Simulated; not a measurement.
# BF (singlet): inputs that go wrong at distance B1–F2 = 1.019 Å

2 inputs are run for BF (singlet) as typed; the log has to tell whether the result can be used and what must change.

Computed with an electronic-structure code, Gaussian basis. Level: the settings change from run to run.

32 further runs of the same task are left out: 14 for a known fault of the program, 14 that didn't finish, 4 set aside as unsound or not needed.

## 1. The system

The geometry derives from a PBE0/def2-TZVP stationary point (not a proven minimum). One bond is set to the value named and the two fragments are kept rigid.

2 atoms, charge 0, spin multiplicity 1.

Atoms are counted from 1 here; the program's logs count them from 0.

Bond lengths: B1–F2 1.019 Å.

Coordinates:

```
B     0.00000    0.00000    0.00000
F     0.00000    0.00000    1.01900
```

## 2. Attempt 1

in.yaml

```yaml
crystal:
  periodic: [false, false, false]
  atoms:
    - {symbol: B, position_ang: [0.000000, 0.000000, 0.000000]}
    - {symbol: F, position_ang: [0.000000, 0.000000, 1.019000]}
basis:
  gaussian: {orbitals: cc-pVDZ}
magnetization: {spin_polarized: false}
correlation: {method: mrci, electrons: outside_noble_gas}
output: {forces: true}
```

On the command line:

```sh
$ dft run in.yaml --threads 1 --pin off --events-out ev --progress --plain --max-ram 2393MiB
```

Log:

```text
Error: YAML parse error: error: line 9 column 23: unknown variant `mrci`, expected one of mp2, rpa, ccsd, ccsd_t, bccd, bccd_t, ccsdt, ccsdt_q, ccsdt_q_b, ccsdtq, fci, sc_nevpt2, fic_nevpt4_sd, fic_mrcisd_q, fic_mrcisd_q_relaxed
  --> <input>:9:23
   |
 7 |   gaussian: {orbitals: cc-pVDZ}
 8 | magnetization: {spin_polarized: false}
 9 | correlation: {method: mrci, electrons: outside_noble_gas}
   |                       ^ unknown variant `mrci`, expected one of mp2, rpa, ccsd, ccsd_t, bccd, bccd_t, ccsdt, ccsdt_q, ccsdt_q_b, ccsdtq, fci, sc_nevpt2, fic_nevpt4_sd, fic_mrcisd_q, fic_mrcisd_q_relaxed
10 | output: {forces: true}
   |
```

Wall time 0.03 s (1 thread of Intel Xeon Platinum 8488C, shared host).

Diagnosis: The run was refused. The method's name isn't one that the program knows. Fix: name one from the list in the message.

## 3. Attempt 2

in.yaml

```yaml
crystal:
  periodic: [false, false, false]
  atoms:
    - {symbol: B, position_ang: [0.000000, 0.000000, 0.000000]}
    - {symbol: F, position_ang: [0.000000, 0.000000, 1.019000]}
basis:
  gaussian: {orbitals: "6-31G*", fitting: {mean_field: def2-universal-jkfit}}
magnetization: {spin_polarized: false}
correlation: {method: sc_nevpt2, electrons: all}
output: {forces: true}
```

Same command.

Log:

```text
Error: this correlation method needs an active space: name one as the reference
```

Wall time 0.03 s (1 thread of Intel Xeon Platinum 8488C, shared host).

Diagnosis: The run was refused. This method needs an active space and has none. Cure: add an active_space block.

## 4. Summary

| attempt | level | ended | cause | time |
| --- | --- | --- | --- | --- |
| 1 | 'mrci'/cc-pVDZ | refused | the method's name isn't one that the program knows | 0.03 s |
| 2 | 'sc_nevpt2'/6-31G* | refused | this method needs an active space and has none | 0.03 s |

2 refused.
